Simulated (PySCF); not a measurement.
# triplet C5H10 at 6 levels

Aim: a comparison of 6 runs (U-revPBE/6-31G*, UB3LYP/6-31G*, UCAM-B3LYP/6-31G*, UPBE0/6-31G*, UTPSS/6-31G*, USCS-MP2/6-31G*) of triplet C5H10. The job is set up through a Python script.

The results are computed with PySCF 2.14.0.

1 further run of the same task is left out (set aside as unsound or not needed).

**1. The molecule**

C5H10: 15 atoms, total charge 0, spin state triplet. SMILES of the parent species: `C/C=C\CC`. The coordinates come from a GFN2-xTB relaxation. This is one conformer, not always the lowest. That shape belongs to the parent species and isn't relaxed for this state.

Bond lengths: C1–C2 1.500 Å, C2–C3 1.324 Å, C3–C4 1.497 Å, C4–C5 1.529 Å, C1–H6 1.087 Å, C1–H7 1.090 Å, C1–H8 1.089 Å, C2–H9 1.082 Å, C3–H10 1.083 Å, C4–H11 1.090 Å, C4–H12 1.094 Å, C5–H13 1.088 Å, C5–H14 1.088 Å, C5–H15 1.088 Å. Some angles: C1–C2–C3 125.6°, C2–C3–C4 126.3°, C3–C4–C5 110.9°, C1–C2–H9 115.6°, C3–C2–H9 118.8°, C2–C1–H6 110.6°, C2–C1–H7 110.6°, C2–C1–H8 111.1°, C2–C3–H10 119.2°, C4–C3–H10 114.5°.

**2. The energy at U-revPBE/6-31G(d) (spherical functions) (run 1)**

The input, calc.py:

```python
from pyscf import gto, dft

mol = gto.Mole()
mol.atom = '''
C     -2.113073     0.500437     3.430344
C      0.594602     0.915232     2.704878
C      1.685069     0.091066     0.609229
C      0.439494    -1.384980    -1.458075
C      0.619112     0.016233    -3.978176
H     -2.439958     1.094832     5.368447
H     -3.365602     1.585310     2.205480
H     -2.629894    -1.484040     3.264540
H      1.708842     1.995135     4.036153
H      3.659946     0.513817     0.278980
H     -1.539276    -1.733125    -1.007904
H      1.388193    -3.212648    -1.642833
H      2.585485     0.341587    -4.484925
H     -0.267718    -1.077201    -5.475973
H     -0.325203     1.838363    -3.850147
'''
mol.charge = 0
mol.unit = 'bohr'
mol.max_memory = 1860
mol.verbose = 3
mol.spin = 2
mol.basis = '6-31g*'
mol.build()

mf = dft.UKS(mol, xc='revpbe')
mf.conv_tol = 1e-10
mf.grids.level = 5
mf.kernel()
if not mf.converged:
    mf = mf.newton().run(mf.mo_coeff, mf.mo_occ)

e_final = mf.e_tot
print('E(%s) = %.9f' % ('REVPBE', e_final))
```

The run is started by

```sh
$ OMP_NUM_THREADS=1 python calc.py
```

The program printed:

```text
WARN: HOMO -0.0872060231992475 >= LUMO -0.299209654975066

WARN: HOMO 0.0507395226590859 >= LUMO -0.0698227730670817

WARN: HOMO -0.0406804393561857 >= LUMO -0.163620427581448

WARN: HOMO -0.0372486599779029 >= LUMO -0.15468620792244

WARN: HOMO -0.0407290971604208 >= LUMO -0.156276043650605

WARN: HOMO -0.0400505814260592 >= LUMO -0.154734814285543

WARN: HOMO -0.0403685606283322 >= LUMO -0.154888793312844

WARN: HOMO -0.0403093475317204 >= LUMO -0.154794555933425

WARN: HOMO -0.0403145915332237 >= LUMO -0.154800984392364

WARN: HOMO -0.0403112272387696 >= LUMO -0.154798551547718

WARN: HOMO -0.0403105555538694 >= LUMO -0.154799069293227

WARN: HOMO -0.0403116667954992 >= LUMO -0.154800332948745

WARN: HOMO -0.0403102835675049 >= LUMO -0.154799135906553

converged SCF energy = -196.299088790481  <S^2> = 2.006316  2S+1 = 3.0042077
E(REVPBE) = -196.299088790
```

It took 62 s on 1 thread of Arm Neoverse V1, shared host; peak memory 0.48 GiB.

**3. A single-point energy at UB3LYP/6-31G(d) (spherical functions) (run 2)**

Edit calc.py of step 2 so:

```diff
@@ -2,4 +2,4 @@
 
-mol = gto.Mole()
-mol.atom = '''
+mol = gto.M(
+    atom='''
 C     -2.113073     0.500437     3.430344
@@ -19,12 +19,13 @@
 H     -0.325203     1.838363    -3.850147
-'''
-mol.charge = 0
-mol.unit = 'bohr'
-mol.max_memory = 1860
-mol.verbose = 3
-mol.spin = 2
-mol.basis = '6-31g*'
-mol.build()
+''',
+    spin=2,
+    verbose=3,
+    basis='6-31g*',
+    max_memory=1860,
+    charge=0,
+    unit='bohr',
+)
 
-mf = dft.UKS(mol, xc='revpbe')
+mf = dft.UKS(mol)
+mf.xc = 'b3lyp'
 mf.conv_tol = 1e-10
@@ -35,3 +36,3 @@
 
-e_final = mf.e_tot
-print('E(%s) = %.9f' % ('REVPBE', e_final))
+etot = mf.e_tot
+print(f'total energy: {etot:.8f} hartree')
```

The run is started by

```sh
$ OMP_NUM_THREADS=1 python calc.py
```

The program printed:

```text
WARN: HOMO -0.0671562814327706 >= LUMO -0.296891689751218

WARN: HOMO 0.00103468868689971 >= LUMO -0.0668452130402657

WARN: HOMO -0.0722058347024856 >= LUMO -0.137958136995568

WARN: HOMO -0.0737662652019497 >= LUMO -0.130915456805286

WARN: HOMO -0.075419800457071 >= LUMO -0.13066040258134

WARN: HOMO -0.0753066655186618 >= LUMO -0.129978940420254

WARN: HOMO -0.0755165476631041 >= LUMO -0.130002885647406

WARN: HOMO -0.0754673477560921 >= LUMO -0.129948842610446

WARN: HOMO -0.075488302707345 >= LUMO -0.12997571935484

WARN: HOMO -0.0754792273268232 >= LUMO -0.129969283477862

WARN: HOMO -0.0754798474981131 >= LUMO -0.129971045548343

WARN: HOMO -0.0754793217466085 >= LUMO -0.129970468881846

converged SCF energy = -196.369153571622  <S^2> = 2.0065671  2S+1 = 3.0043748
total energy: -196.36915357 hartree
```

Run time: 60 s. Hardware: 1 thread of Arm Neoverse V1, shared host; peak memory 0.49 GiB.

Runs 3 to 4 aren't shown in full; the table further down has their settings and results.

**4. A single-point energy at UTPSS/6-31G(d) (spherical functions) (run 5)**

The input, calc.py:

```python
from pyscf import gto, dft

system = gto.M(
    atom='''
C     -1.118190     0.264820     1.815260
C      0.314650     0.484320     1.431360
C      0.891700     0.048190     0.322390
C      0.232570    -0.732900    -0.771580
C      0.327620     0.008590    -2.105160
H     -1.291170     0.579360     2.840860
H     -1.781000     0.838910     1.167090
H     -1.391680    -0.785320     1.727520
H      0.904280     1.055780     2.135840
H      1.936760     0.271900     0.147630
H     -0.814550    -0.917130    -0.533360
H      0.734600    -1.700060    -0.869350
H      1.368180     0.180760    -2.373320
H     -0.141670    -0.570030    -2.897760
H     -0.172090     0.972820    -2.037410
''',
    verbose=3,
    spin=2,
    basis='6-31g*',
    max_memory=1860,
)

mf = dft.UKS(system)
mf.xc = 'tpss'
mf.grids.level = 5
mf.conv_tol = 1e-10
mf.kernel()
if not mf.converged:
    mf = mf.newton().run(mf.mo_coeff, mf.mo_occ)

e_tot = mf.e_tot
print('E = %.10f Eh' % e_tot)
```

The run is started by

```sh
$ OMP_NUM_THREADS=1 python calc.py
```

The program printed:

```text
WARN: HOMO -0.0878769514030218 >= LUMO -0.303689498496194

WARN: HOMO 0.0432147449943643 >= LUMO -0.0713973918151694

WARN: HOMO -0.045735400814487 >= LUMO -0.160120204950773

WARN: HOMO -0.0430397458105887 >= LUMO -0.149938709199441

WARN: HOMO -0.0465486422570147 >= LUMO -0.151264440934257

WARN: HOMO -0.0458775330493593 >= LUMO -0.149827337999378

WARN: HOMO -0.0462644584199925 >= LUMO -0.150021885329961

WARN: HOMO -0.0461665055849871 >= LUMO -0.149897071676666

WARN: HOMO -0.0461707071930428 >= LUMO -0.149907084253163

WARN: HOMO -0.0461642854053625 >= LUMO -0.149903886100129

WARN: HOMO -0.0461651418765321 >= LUMO -0.149905595030929

WARN: HOMO -0.0461660222548037 >= LUMO -0.14990658321086

WARN: HOMO -0.0461647537990748 >= LUMO -0.149905085764327

converged SCF energy = -196.403332395402  <S^2> = 2.0083727  2S+1 = 3.0055766
E = -196.4033323954 Eh
```

It took 2.5 min on 1 thread of Arm Neoverse V1, shared host; peak memory 0.53 GiB.

**5. A single-point energy at USCS-MP2/6-31G(d) (spherical functions) (run 6)**

The input, run.py:

```python
from pyscf import gto, mp

system = gto.M(
    atom='''
C   -1.118190   0.264820   1.815260
C    0.314650   0.484320   1.431360
C    0.891700   0.048190   0.322390
C    0.232570  -0.732900  -0.771580
C    0.327620   0.008590  -2.105160
H   -1.291170   0.579360   2.840860
H   -1.781000   0.838910   1.167090
H   -1.391680  -0.785320   1.727520
H    0.904280   1.055780   2.135840
H    1.936760   0.271900   0.147630
H   -0.814550  -0.917130  -0.533360
H    0.734600  -1.700060  -0.869350
H    1.368180   0.180760  -2.373320
H   -0.141670  -0.570030  -2.897760
H   -0.172090   0.972820  -2.037410
''',
    verbose=3,
    basis='6-31g*',
    max_memory=1860,
    spin=2,
)

mf = system.UHF()
mf.conv_tol = 1e-10
mf.kernel()
if not mf.converged:
    mf = mf.newton().run(mf.mo_coeff, mf.mo_occ)

pt = mp.MP2(mf, frozen=5).run()
e_final = mf.e_tot + 1.2 * pt.e_corr_os + pt.e_corr_ss / 3
print('E(%s) = %.9f' % ('SCS-MP2', e_final))
```

The run is started by

```sh
$ OMP_NUM_THREADS=1 python run.py
```

The program printed:

```text
WARN: HOMO 0.0643066791388147 >= LUMO -0.239786478217475

converged SCF energy = -195.010470929031  <S^2> = 2.0224131  2S+1 = 3.014905
E(UMP2) = -195.60686684746  E_corr = -0.596395918428393
E(SCS-UMP2) = -195.603736734806  E_corr = -0.593265805774059
E(SCS-MP2) = -195.603736735
```

Wall time 4.5 s (1 thread of Arm Neoverse V1, shared host); peak memory 0.24 GiB.

**6. The series**

| run | level | integration grid | frozen core orbitals | energy (Eh) | dipole moment (D) of the reference | HOMO energy (eV) | ⟨S²⟩ | wall time |
| --- | --- | --- | --- | --- | --- | --- | --- | --- |
| 1 | U-revPBE/6-31G* (spherical functions) | 5 | – | -196.299089 | 0.08 | -1.10 | 2.006 | 62 s |
| 2 | UB3LYP/6-31G* (spherical functions) | 5 | – | -196.369154 | 0.06 | -2.05 | 2.007 | 60 s |
| 3 | UCAM-B3LYP/6-31G* (spherical functions) | 5 | – | -196.239032 | 0.07 | -3.62 | 2.007 | 90 s |
| 4 | UPBE0/6-31G* (spherical functions) | 5 | – | -196.121394 | 0.05 | -2.41 | 2.008 | 64 s |
| 5 | UTPSS/6-31G* (spherical functions) | 5 | – | -196.403332 | 0.07 | -1.26 | 2.008 | 2.5 min |
| 6 | USCS-MP2/6-31G* (spherical functions) | – | 5 | -195.603737 | 0.06 | -5.67 | 2.022 | 4.5 s |

**7. Outcome**

| quantity | value |
| --- | --- |
| run 6: total energy | -195.60374 Eh |
| run 6: dipole moment (Hartree–Fock density) | 0.06 D |
| run 6: HOMO energy (Hartree–Fock orbitals) (highest over α and β) | -5.67 eV |
| run 6: LUMO energy (Hartree–Fock orbitals) (lowest over α and β) | 2.02 eV |
| run 6: correlation energy (5 core orbitals frozen) | -593.3 mEh |
| run 6: ⟨S²⟩ of the reference determinant | 2.022 |

Over runs 1, 2, 3, 4, 5 the dipole moment (its size) runs from 0.05 D (UPBE0/6-31G*) to 0.08 D (U-revPBE/6-31G*). Totals of different functionals can't be ranked against each other. All runs together took 7.1 min, the longest 2.5 min.
